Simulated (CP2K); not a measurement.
# B3LYP/6-31G(d) (spherical functions) run of C4H10S (SMILES CC(C)CS)

Aim: the energy change on altering one bond length of C4H10S at B3LYP/6-31G* (spherical functions), from 2 runs. 

Program for the calculation: CP2K 2026.2.

1 further run of the same task is left out (it didn't finish).

## (1) The molecule

C4H10S has 15 atoms, charge 0, and is taken as a singlet. SMILES: `CC(C)CS`. Geometry: relaxed at PBE0-D4/def2-TZVP. This is one conformer, not always the lowest.

Bond lengths: C1–C2 1.522 Å, C2–C3 1.522 Å, C2–C4 1.524 Å, C4–S5 1.818 Å, C1–H6 1.092 Å, C1–H7 1.095 Å, C1–H8 1.092 Å, C2–H9 1.097 Å, C3–H10 1.093 Å, C3–H11 1.095 Å, C3–H12 1.092 Å, C4–H13 1.091 Å, C4–H14 1.094 Å, S5–H15 1.341 Å. Some angles: C1–C2–C3 110.9°, C1–C2–C4 112.1°, C3–C2–C4 109.4°, C2–C4–S5 110.7°, C1–C2–H9 108.5°, C3–C2–H9 108.3°, C4–C2–H9 107.6°, C2–C1–H6 112.0°, C2–C1–H7 110.5°, C2–C1–H8 110.7°.

## (2) A single-point energy at B3LYP/6-31G(d) (spherical functions)

The input, job.inp:

```
&global
  project job
  run_type ENERGY
  print_level MEDIUM
&end global
&force_eval
  method QS
  &dft
    basis_set_file_name ./6_31gs.basis
    potential_file_name POTENTIAL
    &qs
      method GAPW
      eps_default 1.0E-10
    &end qs
    &mgrid
      cutoff 280
      rel_cutoff 50
      ngrids 4
    &end mgrid
    &poisson
      periodic NONE
      poisson_solver MULTIPOLE
    &end poisson
    &scf
      scf_guess ATOMIC
      eps_scf 1.0E-07
      max_scf 80
      added_mos 5
      &diagonalization
        algorithm STANDARD
      &end diagonalization
      &mixing
        method DIRECT_P_MIXING
        alpha 0.4
      &end mixing
    &end scf
    &xc
      &xc_functional
        &hyb_gga_xc_b3lyp
        &end hyb_gga_xc_b3lyp
      &end xc_functional
      &hf
        fraction 0.2
        &screening
          eps_schwarz 1.0E-10
        &end screening
        &memory
          max_memory 1050
        &end memory
      &end hf
    &end xc
    &print
      &moments
        periodic F
        reference COM
        max_moment 1
      &end moments
      &mo ON
        energies T
        occupation_numbers T
        ndigits 6
        &each
          qs_scf 0
        &end each
        add_last NUMERIC
      &end mo
      &lowdin ON
      &end lowdin
      &hirshfeld OFF
      &end hirshfeld
      &mo_molden ON
        ndigits 8
      &end mo_molden
    &end print
  &end dft
  &subsys
    &cell
      abc 11 11.7 10.3
      periodic NONE
    &end cell
    &coord
      C      4.239750     4.558800     5.966300
      C      5.528050     5.210600     5.486000
      C      6.559650     4.158000     5.104200
      C      5.293550     6.141800     4.303100
      S      4.217350     7.528000     4.779400
      H      3.496750     5.297900     6.272200
      H      3.796450     3.952200     5.170100
      H      4.432950     3.902700     6.818200
      H      5.938750     5.813600     6.305400
      H      7.503250     4.613600     4.793700
      H      6.196250     3.539900     4.277200
      H      6.767750     3.494100     5.946500
      H      6.246850     6.544500     3.956200
      H      4.830450     5.587800     3.481800
      H      4.314750     8.205900     3.625900
    &end coord
    &kind C
      basis_set 6-31Gs
      potential ALL
      lebedev_grid 194
      radial_grid 100
    &end kind
    &kind S
      basis_set 6-31Gs
      potential ALL
      lebedev_grid 194
      radial_grid 100
    &end kind
    &kind H
      basis_set 6-31Gs
      potential ALL
      lebedev_grid 194
      radial_grid 100
    &end kind
  &end subsys
&end force_eval
```

The run is started by

```sh
OMP_NUM_THREADS=1 cp2k.psmp -i job.inp > job.out 2>&1
```

The program printed:

```text
CP2K| version string:                                       CP2K version 2026.2
[...]
 GLOBAL| Method name                                                        CP2K
[...]
 GLOBAL| Run type                                                         ENERGY
[...]
 DFT| Spin restricted Kohn-Sham (RKS) calculation                            RKS
 DFT| Multiplicity                                                             1
[...]
 DFT| Charge                                                                   0
[...]
 FUNCTIONAL| HYB_GGA_XC_B3LYP:
[...]
 QS| Method:                                                                GAPW
[...]
 QS| Density cutoff [a.u.]:                                                140.0
[...]
 QS| Relative density cutoff [a.u.]:                                        25.0
[...]
                             - Atoms:                                         15
[...]
                             - Spherical basis functions:                     94
[...]
 Number of electrons:                                                         50
[...]
     1 P_Mix/Diag. 0.40E+00    7.1     0.46198812      -557.4815416418 -5.57E+02
[...]
    14 DIIS/Diag.  0.82E-07    2.1     0.00000002      -556.6325378706 -4.55E-13
  *** SCF run converged in    14 steps ***
[...]
  Overlap energy of the core charge distribution:               0.00000776356511
  Self energy of the core charge distribution:               -302.49921819373878
  Core Hamiltonian energy:                                   -252.25990023330644
  Hartree energy:                                              89.20101124793624
  Exchange-correlation energy:                                -11.49537822539061
  Hartree-Fock Exchange energy:                                -9.87564010003691
[...]
                     Mulliken Population Analysis
 #  Atom  Element  Kind  Atomic population                           Net charge
       1     C        1          6.446202                             -0.446202
       2     C        1          6.077181                             -0.077181
       3     C        1          6.441823                             -0.441823
       4     C        1          6.394908                             -0.394908
       5     S        2         16.090443                             -0.090443
       6     H        3          0.831790                              0.168210
       7     H        3          0.859810                              0.140190
       8     H        3          0.856892                              0.143108
       9     H        3          0.857968                              0.142032
      10     H        3          0.856683                              0.143317
      11     H        3          0.858261                              0.141739
      12     H        3          0.851446                              0.148554
[...]
  Dipole moment [Debye]
    X=  0.1062239E+01 Y= -0.9345572E+00 Z= -0.9763926E+00  Total=      1.7190377
 ENERGY| Total FORCE_EVAL ( QS ) energy [hartree]           -556.632537870608189
[...]
```

It took 36 s on 1 thread of Arm Neoverse V1, shared host; peak memory 0.76 GiB.

## (3) The distorted shape, same level

The input, molecule.xyz:

```xyz
15

C     -1.117604    -0.764949     0.755092
C      0.170696    -0.113149     0.274792
C      1.202296    -1.165749    -0.107008
C     -0.063804     0.818051    -0.908108
S     -1.140004     2.204251    -0.431808
H     -1.860604    -0.025849     1.060992
H     -1.560904    -1.371549    -0.041108
H     -0.924404    -1.421049     1.606992
H      0.643000     0.580300     1.217100
H      2.145896    -0.710149    -0.417508
H      0.838896    -1.783849    -0.934008
H      1.410396    -1.829649     0.735292
H      0.889496     1.220751    -1.255008
H     -0.526904     0.264051    -1.729408
H     -1.042604     2.882151    -1.585308
```

The input, molecule.inp:

```
&GLOBAL
 PROJECT molecule
 RUN_TYPE ENERGY
 PRINT_LEVEL MEDIUM
&END GLOBAL

&FORCE_EVAL
 METHOD QUICKSTEP
 &DFT
  BASIS_SET_FILE_NAME ./6_31gs.basis
  POTENTIAL_FILE_NAME POTENTIAL
  CHARGE 0
  MULTIPLICITY 1
  &QS
   METHOD GAPW
   EPS_DEFAULT 1.0E-10
  &END QS
  ! real-space grids
  &MGRID
   CUTOFF 280
   REL_CUTOFF 50
   NGRIDS 4
  &END MGRID
  ! no periodic images
  &POISSON
   PERIODIC NONE
   POISSON_SOLVER MULTIPOLE
  &END POISSON
  ! self-consistent field
  &SCF
   SCF_GUESS ATOMIC
   EPS_SCF 1.0E-07
   MAX_SCF 80
   ADDED_MOS 5
   &DIAGONALIZATION
    ALGORITHM STANDARD
   &END DIAGONALIZATION
   &MIXING
    METHOD DIRECT_P_MIXING
    ALPHA 0.4
   &END MIXING
  &END SCF
  &XC
   &XC_FUNCTIONAL
    &HYB_GGA_XC_B3LYP
    &END HYB_GGA_XC_B3LYP
   &END XC_FUNCTIONAL
   ! exact exchange
   &HF
    FRACTION 0.2
    &SCREENING
     EPS_SCHWARZ 1.0E-10
     SCREEN_ON_INITIAL_P F
    &END SCREENING
    &INTERACTION_POTENTIAL
     POTENTIAL_TYPE COULOMB
    &END INTERACTION_POTENTIAL
    &MEMORY
     MAX_MEMORY 1050
    &END MEMORY
   &END HF
  &END XC
  ! extra output
  &PRINT
   &MOMENTS
    PERIODIC F
    REFERENCE COM
    MAX_MOMENT 1
   &END MOMENTS
   &MO ON
    ENERGIES T
    OCCUPATION_NUMBERS T
    NDIGITS 6
    &EACH
     QS_SCF 0
    &END EACH
    ADD_LAST NUMERIC
   &END MO
   &LOWDIN ON
   &END LOWDIN
   &HIRSHFELD OFF
   &END HIRSHFELD
  &END PRINT
 &END DFT
 &SUBSYS
  &CELL
   ABC [angstrom] 11 11.7 10.3
   PERIODIC NONE
  &END CELL
  &TOPOLOGY
   COORD_FILE_NAME molecule.xyz
   COORD_FILE_FORMAT XYZ
   &CENTER_COORDINATES
   &END CENTER_COORDINATES
  &END TOPOLOGY
  &KIND C
   BASIS_SET 6-31Gs
   POTENTIAL ALL
   LEBEDEV_GRID 194
   RADIAL_GRID 100
  &END KIND
  &KIND S
   BASIS_SET 6-31Gs
   POTENTIAL ALL
   LEBEDEV_GRID 194
   RADIAL_GRID 100
  &END KIND
  &KIND H
   BASIS_SET 6-31Gs
   POTENTIAL ALL
   LEBEDEV_GRID 194
   RADIAL_GRID 100
  &END KIND
 &END SUBSYS
&END FORCE_EVAL
```

The run is started by

```sh
OMP_NUM_THREADS=1 cp2k.psmp -i molecule.inp -o molecule.out
```

The program printed, cut to the lines that bear on the results:

```text
CP2K| version string:                                       CP2K version 2026.2
[...]
 GLOBAL| Method name                                                        CP2K
[...]
 GLOBAL| Run type                                                         ENERGY
[...]
 DFT| Spin restricted Kohn-Sham (RKS) calculation                            RKS
 DFT| Multiplicity                                                             1
[...]
 DFT| Charge                                                                   0
[...]
 FUNCTIONAL| HYB_GGA_XC_B3LYP:
[...]
 QS| Method:                                                                GAPW
[...]
 QS| Density cutoff [a.u.]:                                                140.0
[...]
 QS| Relative density cutoff [a.u.]:                                        25.0
[...]
                             - Atoms:                                         15
[...]
                             - Spherical basis functions:                     94
[...]
 Number of electrons:                                                         50
[...]
     1 P_Mix/Diag. 0.40E+00    7.1     0.44738541      -557.4117064014 -5.57E+02
[...]
    15 DIIS/Diag.  0.30E-07    2.1     0.00000003      -556.6214358550 -1.14E-13
  *** SCF run converged in    15 steps ***
[...]
  Overlap energy of the core charge distribution:               0.00000704173188
  Self energy of the core charge distribution:               -302.49921819373878
  Core Hamiltonian energy:                                   -252.39965631305355
  Hartree energy:                                              89.31556784984683
  Exchange-correlation energy:                                -11.45605807549228
  Hartree-Fock Exchange energy:                                -9.86413736594482
[...]
                     Mulliken Population Analysis
 #  Atom  Element  Kind  Atomic population                           Net charge
       1     C        1          6.441888                             -0.441888
       2     C        1          6.063355                             -0.063355
       3     C        1          6.437285                             -0.437285
       4     C        1          6.389394                             -0.389394
[...]
  Dipole moment [Debye]
    X=  0.9960503E+00 Y= -0.1023317E+01 Z= -0.1093957E+01  Total=      1.7988984
 ENERGY| Total FORCE_EVAL ( QS ) energy [hartree]           -556.621435855016784
[...]
```

Wall time 38 s (1 thread of Arm Neoverse V1, shared host); peak memory 0.76 GiB.

## (4) What came out

Level: B3LYP/6-31G* (spherical functions).

| quantity | value |
| --- | --- |
| first shape: total energy | -556.63254 Eh |
| first shape: dipole moment | 1.72 D |
| first shape: HOMO energy | -6.29 eV |
| first shape: LUMO energy | 0.87 eV |
| first shape: HOMO–LUMO gap | 7.17 eV |
| distorted shape: total energy | -556.62144 Eh |
| distorted shape: dipole moment | 1.80 D |
| distorted shape: HOMO energy | -6.30 eV |
| distorted shape: LUMO energy | 0.85 eV |
| distorted shape: HOMO–LUMO gap | 7.14 eV |
| energy change with the C2–H9 bond stretched from 1.097 to 1.262 Å | 0.302 eV |

What this shows: With the C2–H9 bond stretched from 1.097 to 1.262 Å the energy rises by 0.30 eV (29.1 kJ/mol). The first shape isn't relaxed at this level, so the change isn't measured from a minimum.
